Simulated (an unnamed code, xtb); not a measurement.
Ranking isomers of C4H7FS

9 gas-phase structures of C4H7FS, from a drawn sample of its isomers (lower ones may exist). Each was relaxed with GFN2-xTB; where two conformers were screened, the lower at r2SCAN-D4/def2-SVP is listed:

A. `F[C@H]1C[C@@H](S)C1`, a singlet
B. `FC[C@@H]1CCS1`, a singlet
C. `CC(=S)[C@H](C)F`, a singlet
D. `F[C@@H]1CCSC1`, a singlet
E. `C[C@@H]1S[C@H]1CF`, a singlet
F. `C[C@@H]1S[C@@]1(C)F`, a singlet
G. `F[C@@H]1CCCS1`, a singlet
H. `CC(=S)CCF`, a singlet
I. `C[C@@H]1C[C@@H](F)S1`, a singlet

Make a reasoned guess at their ranking by r2SCAN-D4/def2-SVP single-point energy.

Calculated order at r2SCAN-D4/def2-SVP: G (0.000), D (0.081), F (0.458), C (0.490), H (0.659), E (0.671), I (0.705), B (0.926), A (0.971) eV. Less than 1 kcal/mol parts F and C; H and E; E and I, so the order within those pairs means little.

Energies above the lowest of each column, in eV; the last columns are at B3LYP-D3(BJ)/def2-SVP geometries and were run for some of them only (a dash: not run or not comparable):

```tsv
structure	GFN2-xTB	HF/STO-3G	r2SCAN-D4/def2-SVP	B3LYP-D3(BJ)/def2-SVP	CCSD(T)/def2-SVP + ΔMP2/def2-TZVPP
G	0.000	0.000	0.000	0.000	0.000
D	0.026	0.109	0.081	0.034	0.029
F	0.511	1.407	0.458	0.489	0.558
C	0.714	2.119	0.490	0.422	0.548
H	0.741	2.197	0.659	0.540	–
E	0.607	1.668	0.671	0.653	–
I	0.506	0.792	0.705	–	–
B	0.613	1.061	0.926	–	–
A	0.568	1.258	0.971	–	–
```

Every level run on G puts it lowest or level with the lowest. CCSD(T)/def2-SVP + ΔMP2/def2-TZVPP orders those it was run on as G (0.000), D (0.029), C (0.548), F (0.558) eV. Less than 1 kcal/mol parts G and D; C and F, so the order within those pairs means little. Some further structures that were screened fall inside this span and aren't listed. Flexible structures stand in one conformer each, not always the lowest. Frequencies (GFN2-xTB) were run for C, D, F, G alone. The ΔMP2 step shifts differences by up to 0.178 eV, which makes them less sure. ΔMP2 is the change of the MP2 energy from the smaller to the larger basis.

Over these structures GFN2-xTB departs from r2SCAN-D4/def2-SVP by 0.153 eV on average once a common shift is removed. The r2SCAN-D4/def2-SVP energy: about 2.2 s on a shared host (unnamed code).

Hardware used for the timed runs behind this: 2 threads of Arm Neoverse V2. The machines were shared with other jobs. The unnamed code was a development build.
